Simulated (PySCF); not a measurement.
Rows and methods have been separated. Pair them.

C5H10O.
Cartesian coordinates in Å at the PBE0-D3(BJ)/def2-SVP level; atoms count from 1:
```
atom  x, y, z in Å
C1    -2.6494    0.6782   -1.2982
C2    -2.3614    0.2780    0.1455
C3    -0.9062    0.3339    0.4959
C4    -0.2078   -0.7466    0.8715
O5     1.0941   -0.8280    1.1967
C6     1.8503    0.3466    1.1298
H7    -2.1438   -0.0002   -2.0029
H8    -3.7288    0.6551   -1.5153
H9    -2.2896    1.6985   -1.5080
H10   -2.7452   -0.7392    0.3335
H11   -2.9297    0.9433    0.8211
H12   -0.4149    1.3091    0.4141
H13   -0.6831   -1.7300    0.9535
H14    2.8771    0.0864    1.4175
H15    1.8560    0.7681    0.1081
H16    1.4650    1.1180    1.8214
```

The closed-shell ground state was solved 6 times with PySCF (density fitting, gas phase), always with PBE0, in these basis sets: 6-31+G*, 6-31G*, aug-cc-pVDZ, def2-SVP, def2-SVPD and def2-TZVP.

```tsv
row	total energy (Eh)	HOMO (eV)	LUMO (eV)	dipole (D)
P	-271.2381	-6.38	0.76	0.97
Q	-271.2221	-6.24	1.21	0.99
R	-271.4496	-6.32	-0.02	0.93
S	-271.4119	-6.04	1.52	0.98
T	-271.4214	-6.30	0.47	1.04
U	-271.5194	-6.32	0.97	0.91
```

**Question.** Which basis belongs to which row?

**Answer.** P = def2-SVPD, Q = def2-SVP, R = aug-cc-pVDZ, S = 6-31G*, T = 6-31+G*, U = def2-TZVP. From the lowest total energy up: def2-TZVP (246 functions) 0 eV; aug-cc-pVDZ (228 functions) +1.90 eV; 6-31+G* (128 functions) +2.67 eV; 6-31G* (104 functions) +2.92 eV; def2-SVPD (203 functions) +7.66 eV; def2-SVP (134 functions) +8.09 eV.

One conformer stands for the species.

Wall-clock times with 16 atoms in the input: TDDFT PBE0/6-31G*, 12 s; TDDFT PBE0/def2-SVP, 17 s; TDDFT PBE0/6-31+G*, 27 s; TDDFT PBE0/def2-SVPD, 41 s; TDDFT PBE0/def2-TZVP, 52 s; TDDFT PBE0/aug-cc-pVDZ, 58 s. They ran on one thread (processor not recorded). Each time covers all that its run computed.
